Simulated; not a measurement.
GaS (P6₃/mmc, No. 194), treated with dielectric-dependent PBEsol hybrid (plane waves, PAW).

Input:

Input:
```yaml
crystal:
  lattice:
    - [3.5685576187, 0.0, 0.0]
    - [-1.7842788093, 3.0904615527, 0.0]
    - [0.0, 0.0, 16.02887682]
  atoms:
    - { symbol: Ga, position: [0.3333333333, 0.6666666667, 0.3260222282] }
    - { symbol: Ga, position: [0.6666666667, 0.3333333333, 0.6739777718] }
    - { symbol: Ga, position: [0.6666666667, 0.3333333333, 0.8260222282] }
    - { symbol: Ga, position: [0.3333333333, 0.6666666667, 0.1739777718] }
    - { symbol: S, position: [0.3333333333, 0.6666666667, 0.893820316] }
    - { symbol: S, position: [0.6666666667, 0.3333333333, 0.106179684] }
    - { symbol: S, position: [0.6666666667, 0.3333333333, 0.393820316] }
    - { symbol: S, position: [0.3333333333, 0.6666666667, 0.606179684] }
  host: atoms
basis:
  ecutwfc: 460
  ecutrho_ratio: 4
  xc_grid: 2
kpoints:
  mp_grid: { grid: [9, 9, 2] }
  band_path: { path: [[0, 0, 0], [0.5, 0, 0]], npoints: 1 }
hamiltonian:
  xc:
    exchange: pbesol
    correlation: pbesol
    exx: { coeff: inverse_dielectric }
  dispersion: none
  pseudopotentials: { paw: { folder: ./paw }, kind: paw }
scf:
  occupations: { method: fermi_dirac, width: 0.01 }
  convergence: { dr2_threshold: 0.0000000008 }
output:
  forces: true
  stress: true
  eigenvalues: true
  write_bands: true
```

### Question
How many irreducible k-points, plane waves at Γ does the program set up, and what pressure does the run end with?

### Answer
24 irreducible k-points, 3957 plane waves at Γ; P = -0.75 GPa, so the cell is stretched on average and its volume would shrink at this level.

Output (set-up and result lines):

```
WARN output.stress: scf.exx.energy_threshold = 1e-6 eV is looser than the 8e-8 eV advised for a stress under a hybrid functional (1e-8 eV for each atom of the …
Crystal: 8 atoms, lattice volume = 176.774 Å³
Basis set: ecut = 460 eV, 3957 PW (Γ), exchange–correlation on 50×50×240 points (8 copies of the dense FFT grid, shifted against one another)
Bands: 46, of which v1, the nominal top of the filled ones, is band 38 counted from 1 (37 counted from 0)
Symmetry: 24 space group operations
Space group: P63/mmc (ITA 194), of the structure as read, at distance tolerance 5.6e-5 Å
k-points: 24 of 162
Initial density: superposition of atomic densities (chi_scale 0.1, normalization cell, long waves kept (reshape's long-wave potential 0.63 eV rms))
SCF iter   1: F=—  HF=-18519.719354 eV  |F-HF|=—  |Δ(HF+E_count)|=         —  Δρ=4.87e-2  dr2=1.01e1
SCF iter   2: F=—  HF=-18520.304382 eV  |F-HF|=—  |Δ(HF+E_count)|=   5.85e-1  Δρ=3.42e-2  dr2=1.18e1
  ...
Crystal: 8 atoms, lattice volume = 176.774 Å³
Initial density: handed on by an earlier stage of this run
Functional: x = 0.8387035752236361 pbesol(κ = 0.804, μ = 0.12345679012345678) + 0.16129642477636388 exact, c = pbesol(β = 0.046)
Crystal: 8 atoms, lattice volume = 176.774 Å³
SCF iter   4: F=—  HF=-18563.207228 eV  |F-HF|=—  |Δ(HF+E_count)|=   3.82e-9  Δρ=4.71e-7  dr2=1.53e-9
SCF iter   5: F=-18563.207228 eV  HF=-18563.207228 eV  |F-HF|=3.60e-10  |Δ(HF+E_count)|=   1.28e-8  Δρ=5.71e-7  dr2=5.92e-10
SCF 3 converged in 5 iterations: F = -18563.207228 eV  dr2 = 5.92e-10
Free energy (F): -18563.207228 eV
Internal energy: -18563.207228 eV  (E = F + TS)
E sigma→0 (E₀):  -18563.207228 eV
Fermi energy:    6.512434 eV
--- Stress (GPa, compression-positive) ---
       -0.780294      -0.000000       0.000000
       -0.000000      -0.780294       0.000000
        0.000000       0.000000      -0.676064
  P = ⅓ Tr σ = -0.7456 GPa (-7.456 kbar)
```

The PAW data were made under PBE.

Note: the cell comes from a level without a dispersion term, which matters for the spacing of layers, chains or molecules. Note: cell and atoms aren't relaxed at this level (pressure -0.7 GPa). Note: the cell has widely spaced layers and the level no dispersion term, so their spacing and the moduli can rest on weak binding.

Computing time: roughly 12 core-minutes.

The program is a code for electronic structure.
